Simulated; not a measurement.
Gas-phase electronic energies from the program, PBE0-D4/def2-TZVP geometries. CCSD(T)/CBS is the MP2 limit (def2-TZVPP, def2-QZVPP) plus CCSD(T) − MP2 in def2-TZVPP, frozen cores. This one scheme is used for every species, atoms too. DFT in def2-TZVPP. B3LYP here is the variant with VWN-RPA as its local correlation; programs differ in this. Open shells (•) are unrestricted, without spin–orbit coupling. Spin–orbit coupling would lower the free atoms: a little for C, F, O, S. Each species was taken in one conformer, which may not be the lowest.

Reaction (atomization): `C=C(O)SCF` → 3 C• + F• + 5 H• + O• + S•

```
             level  ΔE (kJ/mol)
          B3LYP-D4       4299.5
               PBE       4447.0
              PBE0       4321.8
CCSD(T)/def2-TZVPP       4177.6
     HF/def2-QZVPP       2986.7
    MP2/def2-QZVPP       4367.6
     MP2/CBS(def2)       4419.1
    CCSD/CBS(def2)       4214.6
```

What does CCSD(T)/CBS give? (An estimate is asked.)

The calculation gave: +4302.5 kJ/mol. The listed levels differ from it by -3.0, 144.5, 19.3, -124.9, -1315.8, 65.1, 116.6, -87.9 kJ/mol.

Largest T1 diagnostic among the species: 0.013.

From PBE to PBE0 (25 % exact exchange), in def2-TZVPP and without D4, ΔE moves by −125.2 kJ/mol: exact exchange takes away binding that semilocal exchange gives to molecules. The D4 term adds +38.4 kJ/mol with B3LYP and +20.0 kJ/mol with PBE0; it sums over pairs of atoms, weighted by their polarisabilities, and B3LYP, whose exchange is more repulsive, gets the larger term.

For atomizations the MP2-based limit and the directly extrapolated one differ by several kJ/mol either way, and by 10 to 25 for some Ge, Se and Sn compounds, so smaller differences from it don't rank the levels.

Wall-clock times of runs on species here (11 atoms): PBE0-D4/def2-TZVPP single point, 2.3 s; B3LYP-D4/def2-TZVPP single point, 3.6 s; MP2/def2-QZVPP single point, 19 s; PBE0-D4/def2-TZVP relaxation, 26 s; CCSD(T)/def2-TZVPP single point, 2.3 min. They ran on 4 threads of Intel Xeon Platinum 8488C. The hosts were shared with other jobs. The program was a development build.
